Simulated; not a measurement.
## Molecular dynamics of CH$_{5}$Al

The input (input.yaml):

```yaml
crystal:
  periodic: [false, false, false]
  atoms:
    - { symbol: Al, position_ang: [0.077613, 0.917196, 1.306483] }
    - { symbol: C, position_ang: [0.096854, -0.349487, -0.576453] }
    - { symbol: H, position_ang: [1.215875, 0.682509, 0.23123] }
    - { symbol: H, position_ang: [-1.438406, 0.52226, 1.556987] }
    - { symbol: H, position_ang: [0.947984, -0.452001, -1.2638] }
    - { symbol: H, position_ang: [-0.116803, -1.332672, -0.120462] }
    - { symbol: H, position_ang: [-0.783116, 0.012098, -1.134184] }
basis:
  gaussian: { orbitals: def2-SVP }
hamiltonian:
  xc: r2scan
  dispersion: d4
md:
  timestep: 0.5
  n_steps: 200
  ensemble: nve
  temperature: 100.0
  initial_velocities: maxwell_boltzmann
  seed: 10627
```

Command:

```bash
$ dft run input.yaml --threads 1 --pin off --max-ram 2048MiB --backend cpu --events-out ev --progress --plain --runs-dir out
```

It starts at the highest image of a converged band. Of that band: Neighbouring images differ by up to 1.6 eV, so the band resolves the path poorly. A vibrational analysis at the climbing image gives one clearly imaginary mode, 1199i cm⁻¹: a first-order saddle point.

Output, in part (step lines, the closing report, with atoms numbered from 0):

```
md step     0: t =     0.00 fs  T =   100.0 K  F+E_penalty+E_count = -7707.54209049 eV  E_kin = 0.064630 eV  conserved = -7707.47746049 eV  (26 SCF iters)
md step     1: t =     0.50 fs  T =    97.8 K  F+E_penalty+E_count = -7707.54065452 eV  E_kin = 0.063217 eV  conserved = -7707.47743788 eV  (29 SCF iters)
md step     2: t =     1.00 fs  T =    91.4 K  F+E_penalty+E_count = -7707.53641570 eV  E_kin = 0.059051 eV  conserved = -7707.47736484 eV  (30 SCF iters)
md step     3: t =     1.50 fs  T =    82.4 K  F+E_penalty+E_count = -7707.53053524 eV  E_kin = 0.053271 eV  conserved = -7707.47726414 eV  (30 SCF iters)
md step     4: t =     2.00 fs  T =    73.4 K  F+E_penalty+E_count = -7707.52459549 eV  E_kin = 0.047425 eV  conserved = -7707.47717061 eV  (30 SCF iters)
md step     5: t =     2.50 fs  T =    66.4 K  F+E_penalty+E_count = -7707.52006259 eV  E_kin = 0.042946 eV  conserved = -7707.47711645 eV  (30 SCF iters)
md step     6: t =     3.00 fs  T =    62.9 K  F+E_penalty+E_count = -7707.51778704 eV  E_kin = 0.040669 eV  conserved = -7707.47711770 eV  (23 SCF iters)
md step     7: t =     3.50 fs  T =    62.8 K  F+E_penalty+E_count = -7707.51775717 eV  E_kin = 0.040590 eV  conserved = -7707.47716680 eV  (30 SCF iters)
[... lines left out ...]
Total energy: -7708.86304256 eV, -283.2954915591 hartree
Atom 0 at    -0.090243     1.439859     2.295310 Å, force    -0.134670     0.046564     0.022551 eV/Å
Atom 1 at     0.444410    -1.306363    -2.299596 Å, force     1.084575     0.994234    -1.605159 eV/Å
Atom 2 at     0.634561    -1.534157    -3.317040 Å, force     0.320922    -0.028029    -1.474135 eV/Å
Atom 3 at    -1.641606     2.003103     2.617950 Å, force     0.136048    -0.050610    -0.028962 eV/Å
Atom 4 at    -0.124632    -2.059987    -1.948245 Å, force    -2.075418    -2.867026     1.820687 eV/Å
Atom 5 at     1.347956    -1.170764    -1.809164 Å, force     2.157119    -0.201420     1.296400 eV/Å
Atom 6 at    -0.039032    -0.394518    -2.209649 Å, force    -1.488576     2.106287    -0.031382 eV/Å
Dipole moment:    -0.014460     0.007602     0.002260 e Å
```

The steps, from the saved trajectory:

```tsv
time (fs)	T (K)	potential energy less start (eV)	conserved less start (meV/atom)
0.0	100	0.000	0.00
3.0	63	0.024	0.05
6.0	69	0.020	0.03
9.0	125	-0.016	0.06
12.0	359	-0.166	0.12
15.0	1038	-0.609	-0.37
18.0	590	-0.310	0.94
21.0	1611	-0.979	-0.42
24.0	1053	-0.615	0.14
27.0	1632	-0.990	0.00
30.0	1710	-1.043	-0.33
33.0	2319	-1.443	-1.16
36.0	1526	-0.920	0.23
39.0	2220	-1.372	-0.29
42.0	1733	-1.048	1.01
45.0	2550	-1.588	-0.66
48.0	1793	-1.092	0.24
51.0	2596	-1.619	-0.82
54.0	1871	-1.140	0.64
57.0	2378	-1.474	-0.31
60.0	1838	-1.121	0.26
63.0	2598	-1.623	-1.31
66.0	2206	-1.366	-0.72
69.0	2159	-1.332	-0.19
72.0	1990	-1.221	0.15
75.0	2292	-1.421	-0.68
78.0	2352	-1.460	-0.73
81.0	1961	-1.203	-0.04
84.0	2197	-1.357	-0.22
87.0	2059	-1.265	0.25
90.0	2368	-1.470	-0.55
93.0	1814	-1.106	0.20
96.0	2417	-1.503	-0.77
99.0	2016	-1.238	-0.04
```

The run went to its last step. The conserved energy stayed within 1.5 meV per atom of its start (net change -0.24 meV per atom), so the integration is sound. The system heated up, since it started high on the potential surface and ran downhill. A run of 0.1 ps of so small a system gives no equilibrium averages. The orbitals stay closed-shell, which can raise the energy where a bond breaks towards radicals; this wasn't checked here.

The step under study would form C2–H3 and break Al1–C2, Al1–H3. These pairs go: C2–H3 1.72 → 1.06 Å, Al1–C2 2.27 → 5.38 Å, Al1–H3 1.58 → 6.39 Å. In the last frame they stand as after the step (other bonds may differ from the relaxed reactants and products). It ends as AlH + CH4. Pairs count as bonded within 1.25 times the sum of covalent radii (0.12 Å more for H–H).

Last frame:

```xyz
7
Properties=species:S:1:pos:R:3
Al -0.090 1.440 2.295
C 0.444 -1.306 -2.300
H 0.635 -1.534 -3.317
H -1.642 2.003 2.618
H -0.125 -2.060 -1.948
H 1.348 -1.171 -1.809
H -0.039 -0.395 -2.210
```

Run time: 6.4 min on 1 thread of Arm Neoverse V1, on a shared host, peak memory 0.1 GiB.
